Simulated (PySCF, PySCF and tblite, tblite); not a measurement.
# C₃H₇NS: a path driven as pyramidal inversion, and NMR exchange

Aim: the barrier and rate of pyramidal inversion in C₃H₇NS (`CSN1CC1`), and what it does to NMR lines.

Programs: PySCF 2.14.0 with density-fitted response routines of our own, and tblite 0.8.0. All values are computed, except where a source is named. Atoms count from 0 throughout.

## 1. The starting structure

12 atoms, charge 0, multiplicity 1; geometry from: force field or distance geometry start.

Bonds of the start (Å): C0–H5 1.08, C0–H6 1.10, C0–H7 1.08, C0–S1 1.81, C3–C4 1.51, C3–H8 1.07, C3–H9 1.09, C4–H10 1.08, C4–H11 1.09, N2–C3 1.47, N2–C4 1.47, S1–N2 1.64.

## 2. GFN2-xTB relaxation, start minimum

What the job is given:

```
{"job": {"xc": "GFN2-xTB", "basis": "xTB", "kind": "relax"}, "charge": 0, "multiplicity": 1}
C      2.252100     0.066000     0.254800
S      0.670900    -0.314800     1.059800
N     -0.313800    -0.280200    -0.246200
C     -1.396600     0.716300    -0.327400
C     -1.697700    -0.754400    -0.128900
H      3.039000     0.082200     0.997400
H      2.193900     1.054500    -0.225600
H      2.486700    -0.682600    -0.493700
H     -1.562800     1.144600    -1.291700
H     -1.546400     1.370700     0.529300
H     -2.049300    -1.091100     0.830200
H     -2.074800    -1.311900    -0.984100
```

Command:

```console
$ OMP_NUM_THREADS=1 python ens_run.py task.json out
```

One launch serves the whole session.

Standard output:

```text
step      E/eV     max force
  0    -438.42010    2.615
  1    -438.53189    0.821
  2    -438.54768    0.243
  3    -438.55119    0.114
  4    -438.55242    0.090
  5    -438.55315    0.074
  6    -438.55379    0.067
  7    -438.55421    0.058
  8    -438.55472    0.078
  9    -438.55542    0.071
 10    -438.55622    0.087
 11    -438.55684    0.058
 12    -438.55719    0.056
 13    -438.55740    0.049
 14    -438.55762    0.041
 15    -438.55791    0.049
 16    -438.55825    0.058
 17    -438.55859    0.051
 18    -438.55891    0.047
 19    -438.55923    0.049
 20    -438.55957    0.047
 21    -438.55987    0.061
 22    -438.56009    0.051
 23    -438.56028    0.040
 24    -438.56052    0.045
 25    -438.56087    0.055
 26    -438.56123    0.062
 27    -438.56149    0.048
 28    -438.56167    0.045
 29    -438.56182    0.047
 30    -438.56201    0.039
 31    -438.56222    0.040
 32    -438.56242    0.039
 33    -438.56262    0.048
 34    -438.56288    0.053
 35    -438.56323    0.057
 36    -438.56359    0.052
 37    -438.56385    0.041
 38    -438.56406    0.045
 39    -438.56432    0.054
 40    -438.56476    0.072
 41    -438.56542    0.089
 42    -438.56616    0.080
 43    -438.56688    0.070
 44    -438.56753    0.068
 45    -438.56813    0.074
 46    -438.56856    0.068
 47    -438.56870    0.084
 48    -438.56908    0.053
 49    -438.56933    0.042
 50    -438.56965    0.047
 51    -438.56986    0.036
 52    -438.57001    0.034
 53    -438.57012    0.032
 54    -438.57027    0.038
 55    -438.57043    0.038
 56    -438.57054    0.025
 57    -438.57060    0.019
 58    -438.57063    0.016
 59    -438.57065    0.017
 60    -438.57068    0.014
 61    -438.57070    0.010
 62    -438.57070    0.010
 63    -438.57071    0.009
 64    -438.57072    0.008
 65    -438.57073    0.007
 66    -438.57074    0.007
 67    -438.57075    0.008
 68    -438.57076    0.008
 69    -438.57077    0.012
 70    -438.57080    0.015
 71    -438.57085    0.020
 72    -438.57093    0.024
 73    -438.57103    0.027
 74    -438.57115    0.030
 75    -438.57129    0.029
 76    -438.57145    0.028
 77    -438.57157    0.025
 78    -438.57164    0.024
 79    -438.57171    0.023
 80    -438.57178    0.026
 81    -438.57183    0.018
 82    -438.57187    0.011
 83    -438.57188    0.007
 84    -438.57189    0.008
 85    -438.57190    0.007
 86    -438.57190    0.005
 87    -438.57191    0.003
```

Relaxing gained 0.152 eV and moved the atoms by 0.26 Å on average (rms).

## 3. Relaxed scan, inversion

What the job is given:

```
{"job": {"xc": "GFN2-xTB", "basis": "xTB", "coordinate": [["t", [4, 1, 3, 2], 0.3333333333333333], ["t", [1, 3, 4, 2], 0.3333333333333333], ["t", [3, 4, 1, 2], 0.3333333333333333]], "kind": "drive"}, "charge": 0, "multiplicity": 1}
C      2.269140    -0.012444     0.241812
S      0.699243     0.046666     1.145290
N     -0.321368    -0.008272    -0.228379
C     -1.549627     0.743635    -0.267140
C     -1.566374    -0.732570    -0.196179
H      3.060866     0.015145     0.983633
H      2.332624     0.849342    -0.414876
H      2.314270    -0.934073    -0.329583
H     -1.748225     1.235376    -1.210690
H     -1.841360     1.309061     0.608835
H     -1.869997    -1.204796     0.729586
H     -1.777994    -1.307755    -1.088337
```

Standard output:

```text
point  coordinate     E/eV
  0    -38.000     -438.46765
  1    -25.500     -438.29643
  2    -12.600     -438.19596
  3     -0.000     -438.16617
  4     12.600     -438.19267
  5     25.200     -438.27551
  6     37.300     -438.39985
  7     46.800     -438.43461
```

The highest point is number 3, 7.0 kcal/mol above the first.

## 4. Nudged elastic band, leg 1

Changed since step 3:

```diff
@@ -1,2 +1,2 @@
-{"job": {"xc": "GFN2-xTB", "basis": "xTB", "coordinate": [["t", [4, 1, 3, 2], 0.3333333333333333], ["t", [1, 3, 4, 2], 0.3333333333333333], ["t", [3, 4, 1, 2], 0.3333333333333333]], "kind": "drive"}, "charge": 0, "multiplicity": 1}
+{"job": {"xc": "GFN2-xTB", "basis": "xTB", "kind": "neb"}, "charge": 0, "multiplicity": 1}
 C      2.269140    -0.012444     0.241812
```

Standard output:

```text
image   E - E0 / eV
  0       0.0000
  1       0.0832
  2       0.2926
  3       0.4085
  4       0.2396
  5       0.1537
  6       0.1268
```

The highest point is number 3, 9.4 kcal/mol above the first.

## 5. Saddle search, leg 1

What the job is given:

```
{"job": {"xc": "GFN2-xTB", "basis": "xTB", "kind": "saddle"}, "charge": 0, "multiplicity": 1}
C      2.230470    -0.019425     0.105734
S      0.857762     0.053471     1.335026
N     -0.532762     0.029520     0.499096
C     -1.516116     0.757916    -0.204764
C     -1.532055    -0.740908    -0.133880
H      3.137821     0.003539     0.700482
H      2.193453     0.844020    -0.550469
H      2.179847    -0.943506    -0.460712
H     -1.245271     1.230610    -1.145497
H     -2.236598     1.321359     0.380036
H     -2.265639    -1.230501     0.499617
H     -1.270912    -1.306095    -1.024669
```

Standard output:

```text
step      E/eV     max force
  0    -438.16338   0.0360
  1    -438.16623   0.0266
  2    -438.16624   0.0014
lowest wavenumbers (cm-1): -271.2 117.5 134.0 210.9 296.1 583.2
```

Point group Cs; 1 imaginary mode, 271i cm⁻¹, carried by N2. Steps downhill from it reached both ends.

## 6. DFT refinement, start: B3LYP-D3(BJ)/def2-SVP

What the job is given:

```
{"job": {"xc": "B3LYP", "basis": "def2-SVP", "kind": "refine"}, "charge": 0, "multiplicity": 1}
C      2.269140    -0.012444     0.241812
S      0.699243     0.046666     1.145290
N     -0.321368    -0.008272    -0.228379
C     -1.549627     0.743635    -0.267140
C     -1.566374    -0.732570    -0.196179
H      3.060866     0.015145     0.983633
H      2.332624     0.849342    -0.414876
H      2.314270    -0.934073    -0.329583
H     -1.748225     1.235376    -1.210690
H     -1.841360     1.309061     0.608835
H     -1.869997    -1.204796     0.729586
H     -1.777994    -1.307755    -1.088337
```

Standard output:

```text
step      E/eV     max force
  0    -15542.69208   0.5943
  1    -15542.74980   0.1623
  2    -15542.75096   0.0158
  3    -15542.75102   0.0097
```

Run time: 21 s. Hardware: 1 thread of AMD EPYC 7B13, shared host; peak memory 0.55 GiB.

Relaxing gained 0.059 eV and moved the atoms by 0.06 Å on average (rms).

DFT refinement, saddle of leg 1: B3LYP-D3(BJ)/def2-SVP:

What the job is given:

```
{"job": {"xc": "B3LYP", "basis": "def2-SVP", "kind": "refine"}, "charge": 0, "multiplicity": 1}
C      2.205407    -0.018249     0.114125
S      0.854389     0.055858     1.363266
N     -0.506331     0.028289     0.479773
C     -1.498014     0.757704    -0.208193
C     -1.514148    -0.741837    -0.136654
H      3.134129    -0.000258     0.673352
H      2.142933     0.845830    -0.539549
H      2.125282    -0.940173    -0.452801
H     -1.225025     1.234417    -1.146298
H     -2.219397     1.318756     0.378140
H     -2.246813    -1.228908     0.499679
H     -1.252413    -1.311428    -1.024839
```

Standard output:

```text
step      E/eV     max force
  0    -15542.29608   1.0902
  1    -15542.35695   0.1699
  2    -15542.35084   0.1418
  3    -15542.35778   0.0233
  4    -15542.35761   0.0476
  5    -15542.35791   0.0122
```

It took 31 s on 1 thread of AMD EPYC 7B13, shared host; peak memory 0.55 GiB.

The energy fell by 0.062 eV, and the atoms moved 0.04 Å (root mean square).

DFT refinement, end: B3LYP-D3(BJ)/def2-SVP:

What the job is given:

```
{"job": {"xc": "B3LYP", "basis": "def2-SVP", "kind": "refine"}, "charge": 0, "multiplicity": 1}
C      1.892856    -0.022921    -0.018988
S      0.844994     0.058447     1.481521
N     -0.762453     0.051640     0.978228
C     -1.294758     0.747275    -0.157981
C     -1.310431    -0.734917    -0.088988
H      2.910222    -0.012639     0.354474
H      1.722512     0.845355    -0.648663
H      1.708643    -0.945408    -0.561695
H     -0.617231     1.222964    -0.858288
H     -2.202499     1.305077     0.030653
H     -2.229810    -1.253055     0.149453
H     -0.644201    -1.287787    -0.741770
```

Standard output:

```text
step      E/eV     max force
  0    -15542.64924   0.9010
  1    -15542.70669   0.1810
  2    -15542.70804   0.0359
  3    -15542.70805   0.0220
  4    -15542.70814   0.0181
  5    -15542.70815   0.0052
```

It took 31 s on 1 thread of AMD EPYC 7B13, shared host; peak memory 0.55 GiB.

The energy fell by 0.059 eV, and the atoms moved 0.03 Å (root mean square).

## 7. Shieldings, start: PBE0/pcSseg-1

What the job is given:

```
{"job": {"kind": "nmr", "xc": "PBE0", "basis": "pcSseg-1", "pop": false}, "charge": 0, "multiplicity": 1}
C      2.292511    -0.016616     0.253569
S      0.697803     0.059864     1.110496
N     -0.332672     0.000579    -0.298470
C     -1.580001     0.752565    -0.276168
C     -1.584812    -0.738819    -0.211413
H      3.066335     0.022265     1.035985
H      2.413167     0.841433    -0.422942
H      2.390245    -0.956122    -0.309343
H     -1.832717     1.277078    -1.205685
H     -1.840120     1.295701     0.640877
H     -1.847413    -1.198982     0.749145
H     -1.841126    -1.339630    -1.092079
```

Standard output:

```text
coarse grid: 10288 points
cycle   1  E = -570.9753114187  dE =  4.919e-01  |g| = 2.453e-01  |ddm| = 3.057e+00
cycle   2  E = -570.9826196632  dE = -7.308e-03  |g| = 1.877e-01  |ddm| = 4.323e-01
cycle   3  E = -570.9909132189  dE = -8.294e-03  |g| = 4.967e-02  |ddm| = 1.783e-01
cycle   4  E = -570.9915190184  dE = -6.058e-04  |g| = 1.150e-02  |ddm| = 5.497e-02
cycle   5  E = -570.9915492174  dE = -3.020e-05  |g| = 3.702e-03  |ddm| = 1.667e-02
cycle   6  E = -570.9915520542  dE = -2.837e-06  |g| = 1.444e-03  |ddm| = 4.584e-03
final grid: 93968 points
cycle   7  E = -571.0222703997  dE = -1.278e-05  |g| = 9.790e-03  |ddm| = 2.136e-02
cycle   8  E = -571.0222463935  dE =  2.401e-05  |g| = 1.415e-02  |ddm| = 1.967e-02
cycle   9  E = -571.0222928339  dE = -4.644e-05  |g| = 1.694e-03  |ddm| = 1.232e-02
cycle  10  E = -571.0222934451  dE = -6.112e-07  |g| = 1.712e-04  |ddm| = 1.217e-03
cycle  11  E = -571.0222934515  dE = -6.395e-09  |g| = 4.906e-05  |ddm| = 2.327e-04
cycle  12  E = -571.0222934521  dE = -6.091e-10  |g| = 1.390e-05  |ddm| = 7.865e-05
converged SCF energy = -571.0222934521

GIAO shielding tensors (ppm)
atom      isotropic    diamagn.    paramagn.     s11        s22        s33       span
  0 C      156.008     249.713     -93.704    130.963    157.795    179.267     48.304
  1 S      250.264    1056.210    -805.945   -100.097     97.852    753.038    853.135
  2 N      224.002     318.499     -94.497    157.446    202.031    312.529    155.083
  3 C      153.108     252.582     -99.474    104.106    164.315    190.903     86.797
  4 C      152.729     252.567     -99.838    103.227    164.217    190.744     87.517
  5 H       29.583      28.396       1.187     25.610     25.780     37.359     11.749
  6 H       28.406      29.647      -1.240     23.471     27.125     34.622     11.151
  7 H       28.396      29.659      -1.263     23.428     27.129     34.630     11.202
  8 H       29.284      29.946      -0.663     23.359     25.805     38.687     15.328
  9 H       29.909      30.323      -0.414     24.813     28.455     36.459     11.646
 10 H       29.909      30.334      -0.425     24.841     28.458     36.429     11.587
 11 H       29.283      29.978      -0.695     23.370     25.806     38.672     15.302
```

It took 7.4 s on 1 thread of AMD EPYC 7B13, shared host; peak memory 0.62 GiB.

This run: HOMO -6.31 eV, LUMO 0.34 eV; dipole 0.53 D.

(Part 1 of 2 ends here.)
